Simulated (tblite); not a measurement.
Species: C4H9O (doublet state).
SMILES with atom numbers: `[CH3:1][CH:2][CH2:3][CH2:4][OH:5]` (hydrogens: H6, H7, H8 on C1; H9 on C2; H10, H11 on C3; H12, H13 on C4; H14 on O5)

Geometry (GFN2-xTB, Å), atoms numbered from 1 in this order:
```xyz
14
C4H9O angstrom
C      1.541   -0.364    0.990
C      0.745    0.627    0.234
C     -0.731    0.656    0.252
C     -1.340    0.016   -1.024
O     -1.069   -1.357   -1.111
H      2.225   -0.916    0.336
H      2.175    0.126    1.738
H      0.898   -1.073    1.506
H      1.266    1.316   -0.411
H     -1.098    1.686    0.292
H     -1.115    0.109    1.115
H     -2.428    0.106   -1.008
H     -0.954    0.544   -1.909
H     -0.115   -1.477   -1.036
```

Computed with GFN2-xTB (tblite): harmonic, unscaled wavenumbers at the GFN2-xTB geometry, gas phase. This tight-binding method is rough: wavenumbers can miss measured ones by several per cent, in bad cases by 10 to 20. One conformer, not necessarily the lowest. Open shells enter through the occupations alone, without spin polarisation, and single modes of such species can be off by tens of per cent.

Harmonic wavenumbers (cm⁻¹): 47.5, 73.2, 111.9, 263.8, 375.8, 405.9, 418.7, 510.3, 862.1, 869.8, 959.9, 976.3, 988.1, 1055.6, 1127.0, 1141.7, 1188.1, 1205.5, 1277.7, 1309.4, 1335.1, 1356.7, 1402.3, 1460.0, 1461.4, 1475.7, 1490.2, 2872.1, 2890.7, 2929.7, 2933.1, 2978.3, 2982.5, 3030.5, 3099.6, 3520.7.

A = 8543, B = 3207, C = 2604 MHz; mass 73.065 u (most abundant isotopes); point group C1, symmetry number 1; spin multiplicity 2.

Q: What is the zero-point energy?

A: Half the sum of the wavenumbers: 26193 cm⁻¹ = 74.89 kcal/mol.

Q: Entropy at 350 K, 1 bar (ideal gas, RRHO, classical rotation)?

A: Translation 39.61, rotation 26.39, vibration 21.57, spin (R ln 2) 1.38: S = 88.9 cal/(mol K).

Q: And Cp and H(350 K) − H(0)?

A: Cp = 29.16 cal/(mol K), of which vibrations give 21.21 (their classical limit is 36 R = 71.5); H(350 K) − H(0) = 6.54 kcal/mol without the zero-point energy, 3.76 from vibrations.

Q: Blend soft modes into free rotors: weight 1/[1 + (100 cm⁻¹/ν̃)⁴] for the oscillator and the rest for a rotor with moment μB/(μ + B), μ = h/(8π²ν), B = 10⁻⁴⁴ kg m². What vibrational entropy results?

A: 19.10 cal/(mol K) in place of 21.57, which changes −T·S at 350 K by +0.87 kcal/mol.

Q: How do the functions run with temperature in this model?

A: 
```
T (K)  S (cal/(mol K))  Cp (cal/(mol K))  H − H(0) (kcal/mol)  G − H(0) (kcal/mol)  ln q(vib)
  100             63.8              14.7                 1.15                -5.22       1.39
  200             75.6              19.9                 2.88               -12.23       3.10
  300             84.7              25.9                 5.16               -20.25       4.68
  500            100.9              38.4                11.63               -38.85       7.77
  800            122.1              51.6                25.28               -72.40      12.33
 1000            134.3              57.5                36.22               -98.06      15.24
```

q(vib) and H(0) count from the zero-point level.

Q: What must be added to the electronic energy to get the Gibbs energy at 350 K and 1 bar?

A: ZPE + [H(350 K) − H(0)] − T·S = 74.89 + 6.54 − 31.13 = 50.30 kcal/mol.

Q: Which modes carry the vibrational entropy at 350 K?

A: 47.5 cm⁻¹: 5.24; 73.2 cm⁻¹: 4.38; 111.9 cm⁻¹: 3.55; 263.8 cm⁻¹: 1.92; 375.8 cm⁻¹: 1.31; 405.9 cm⁻¹: 1.19 cal/(mol K); the other 30 give 3.99 together.

Hindered rotation and anharmonicity are outside this model. Other conformers, if any are populated, would add a mixing term that is left out. The structure is chiral; the term R ln 2 for an equal mix with its mirror image is left out.

On one thread, Arm Neoverse V1 (aarch64), on a shared host, this took 0.23 s of wall time. The figure is for the frequency step alone.
